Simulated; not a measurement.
Program: an electronic-structure code.

Input:

```yaml
crystal:
  periodic: [false, false, false]
  atoms:
    - { symbol: Al, position_ang: [0.014221, -0.145011, 0.440587] }
    - { symbol: C, position_ang: [0.01548, 0.463512, 2.319658] }
    - { symbol: H, position_ang: [-0.934714, 0.25803, 2.854214] }
    - { symbol: H, position_ang: [0.852232, 0.046426, 2.916519] }
    - { symbol: H, position_ang: [0.144917, 1.569206, 2.320842] }
    - { symbol: H, position_ang: [1.404161, -0.413621, -0.318479] }
    - { symbol: H, position_ang: [-1.34133, -0.088736, -0.420795] }
    - { symbol: P, position_ang: [-0.33087, -3.422909, 0.835557] }
    - { symbol: H, position_ang: [-0.859906, -2.850779, -0.375791] }
    - { symbol: H, position_ang: [1.032339, -3.137108, 0.473587] }
    - { symbol: H, position_ang: [-0.477728, -2.191512, 1.5893] }
basis:
  gaussian: { orbitals: def2-SVP }
hamiltonian:
  xc: pbe
neb:
  order_check: false
  images: 1
  f_tol: 0.05
  max_iterations: 8
  climbing: false
  final_atoms:
    - { symbol: Al, position_ang: [0.014221, -0.145011, 0.440587] }
    - { symbol: C, position_ang: [0.01548, 0.463512, 2.319658] }
    - { symbol: H, position_ang: [-0.934714, 0.25803, 2.854214] }
    - { symbol: H, position_ang: [0.852232, 0.046426, 2.916519] }
    - { symbol: H, position_ang: [0.144917, 1.569206, 2.320842] }
    - { symbol: H, position_ang: [1.404161, -0.413621, -0.318479] }
    - { symbol: H, position_ang: [-1.34133, -0.088736, -0.420795] }
    - { symbol: P, position_ang: [-0.33087, -3.422909, 0.835557] }
    - { symbol: H, position_ang: [-0.859906, -2.850779, -0.375791] }
    - { symbol: H, position_ang: [1.032339, -3.137108, 0.473587] }
    - { symbol: H, position_ang: [-0.477728, -2.191512, 1.5893] }
  initial_path: idpp
```

Command:

```bash
$ dft run input.yaml --threads 2 --pin off --max-ram 3072MiB --backend cpu --events-out ev --progress --plain --runs-dir out
```

Q: What does the program answer?

A: The program refused the input.

```
Error: invalid value for `neb.final_atoms`: is identical to crystal.atoms — the two endpoints must differ for a path to exist
```

Cost: the PBE/def2-SVP path search behind this (11 atoms in its input) lasted 0.03 s of wall time on 2 threads of Arm Neoverse V1. The host was shared, and the program was a development build.
